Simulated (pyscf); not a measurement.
Single points on ωB97X-D3(BJ)/def2-SVP structures (PySCF, gas phase).

### Question
What is the homolytic dissociation enthalpy (298 K, ωB97M-D3(BJ)/def2-TZVP) of the C–C bond of `[CH3][CH]=[CH][CH2][CH2][CH]=[O]` (cis at the C=C bond), to H₂C=CH–CH•–CH₃ + •H₂C–CH=O?

### Answer
C–C to H₂C=CH–CH•–CH₃ + •H₂C–CH=O: 65.6 kcal/mol. The 7 functionals that were run give +54.6 (r²SCAN) to +66.9 kcal/mol (M06-2X). The cut leaves H₃C–CH=CH–CH₂•, which is the same allylic radical as H₂C=CH–CH•–CH₃ in another resonance form. It was run in its trans form, the aldehyde in its cis form, so the value also holds the change from cis to trans. H₃C–CH=CH–CH₂–CH₂–CH=O lies 10.3 kcal/mol over its isomer cyclic C₆H₁₀O (SMILES OC1CC=CCC1), and others may lie lower still (electronic energy, ωB97M-D3(BJ)). •H₂C–CH=O lies 6.7 kcal/mol over its isomer H₃C–C•=O, and others may lie lower still (electronic energy, ωB97M-D3(BJ)). Other isomers of H₂C=CH–CH•–CH₃ were not searched in full and may lie lower.
